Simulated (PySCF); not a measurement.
Geometries of 5 isomers of C6H4, from PBE0-D3(BJ)/def2-SVP geometry optimisation, gas phase (PySCF). One conformer each, no zero-point energy, no frequencies.

**Question.** Which isomer lies lowest at this level?
A.
```xyz
10
angstrom
C      2.859    0.066   -0.586
C      1.681    0.276   -0.373
C      0.324    0.475   -0.121
C     -0.716    1.297   -0.002
C     -0.975   -0.091    0.204
C     -1.762   -1.128    0.481
H      3.901   -0.120   -0.774
H     -1.074    2.324   -0.046
H     -1.362   -2.143    0.514
H     -2.825   -0.979    0.680
```
B.
```xyz
10
angstrom
C      3.052    1.797   -0.893
C      2.108    1.071   -0.636
C      1.048    0.257   -0.345
C      0.096   -0.466   -0.090
C     -0.983   -1.331    0.219
C     -2.278   -0.976    0.174
H      3.885    2.435   -1.122
H     -0.712   -2.353    0.510
H     -2.584    0.033   -0.112
H     -3.060   -1.696    0.425
```
C.
```xyz
10
angstrom
C     -2.696    1.924    0.052
C     -2.068    0.885    0.012
C     -1.369   -0.348   -0.029
C     -0.054   -0.459   -0.204
C      1.199   -0.574   -0.370
C      2.502   -0.695   -0.542
H     -3.245    2.847    0.086
H     -1.966   -1.263    0.093
H      3.140    0.186   -0.668
H      2.983   -1.678   -0.564
```
D.
```xyz
10
angstrom
C     -1.267   -2.038    0.755
C     -1.188   -0.837    0.598
C     -1.122    0.567    0.419
C      0.002    1.259    0.115
C      1.282    0.683   -0.072
C      2.389    0.211   -0.238
H     -1.330   -3.102    0.893
H     -2.057    1.125    0.540
H     -0.074    2.345    0.003
H      3.365   -0.214   -0.383
```
E.
```xyz
10
angstrom
C     -1.725    1.853   -0.175
C     -1.062    0.842   -0.088
C     -0.255   -0.340    0.010
C     -0.806   -1.563    0.167
C      1.166   -0.157   -0.068
C      2.363    0.020   -0.137
H     -2.318    2.746   -0.250
H     -1.889   -1.680    0.224
H     -0.175   -2.450    0.239
H      3.425    0.170   -0.198
```

**Answer.** B. That is `C#CC#CC=C`, 5.7 kcal/mol below the next.

| SMILES | atoms numbered as above | E (Eh) | relative (kcal/mol) | relative (kJ/mol) | dipole (D) |
| --- | --- | --- | --- | --- | --- |
| C#CC#CC=C | [CH:1]#[C:2][C:3]#[C:4][CH:5]=[CH2:6] | -230.44108 | 0.0 | 0.0 | 0.75 |
| C#C/C=C\C#C | [CH:1]#[C:2]/[CH:3]=[CH:4]\[C:5]#[CH:6] | -230.43202 | 5.7 | 23.8 | 0.09 |
| C#CC(=C)C#C | [CH:1]#[C:2][C:3](=[CH2:4])[C:5]#[CH:6] | -230.42534 | 9.9 | 41.3 | 0.35 |
| C#CC=C=C=C | [CH:1]#[C:2][CH:3]=[C:4]=[C:5]=[CH2:6] | -230.42500 | 10.1 | 42.2 | 0.51 |
| C#CC1=CC1=C | [CH:1]#[C:2][C:3]1=[CH:4][C:5]1=[CH2:6] | -230.41156 | 18.5 | 77.5 | 1.81 |

As drawn, the highest has a three-membered ring, which the lowest lacks.

Time and hardware: 5 timed runs behind this (PBE0-D3(BJ)/def2-SVP geometry optimisation; inputs of 10 atoms) took 12 to 21 s of wall time each (median 17 s), on one thread of Arm Neoverse V1 or Intel Xeon Platinum 8488C (where recorded). Some hosts were shared with other jobs, which can slow a run.
